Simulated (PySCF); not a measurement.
PySCF input:

```python
from pyscf import gto, scf, dft

mol = gto.M(
    atom='''
    Be   -0.00000000   -0.00000000   -0.26442914
    H     0.00000000    0.00000000    1.05771654
    ''',
    basis='def2-tzvpd',
    charge=2,
    spin=1,
    symmetry='C2v',
    verbose=4,
)

mf = dft.UKS(mol, xc='m062x').density_fit(auxbasis='def2-universal-jkfit')
mf.grids.level = 4
mf.conv_tol = 1e-9
mf.max_cycle = 100
mf.max_memory = 1500
mf.kernel()
if not mf.converged:
    mf = mf.newton()
    mf.kernel(mf.make_rdm1())
mf.analyze()
```

Which total energy does the run end on?

-14.18148 Eh (M06-2X/def2-TZVPD).

This state (charge 2, doublet) is run at the relaxed geometry of the species with charge 1 and multiplicity 1.
